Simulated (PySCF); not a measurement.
Donors bound to Al(Cl)3. Gas-phase values, no solvent. One relaxed conformer stands for each flexible species; it need not be the lowest. Strings in code marks are SMILES.

Computed with PBE-D3(BJ)/def2-TZVP // PBE0-D3(BJ)/def2-SVP (PySCF). All candidates: neutral, multiplicity 1. Excitations are Tamm–Dancoff values on a coarser integration grid. The basis has no diffuse functions, so Rydberg states are missing or too high.

| Property | Value |
|---|---|
| S1 excitation (TDA) | 5.64 eV |
| HOMO | -7.33 eV |
| T1 excitation (TDA) | 5.59 eV |

Q: Name which member has these values.
A. `CO`
B. [Al(Cl)3(H2O)]
C. [Al(Cl)3(N(CH3)3)]
D. `[Cl][Al]([Cl])[Cl]`

A: B, [Al(Cl)3(H2O)]. The others give `[Cl][Al]([Cl])[Cl]`: 5.88 eV, -7.96 eV, 5.65 eV; [Al(Cl)3(N(CH3)3)]: 6.63 eV, -7.04 eV, 6.54 eV; `CO`: 6.51 eV, -6.17 eV, 6.16 eV
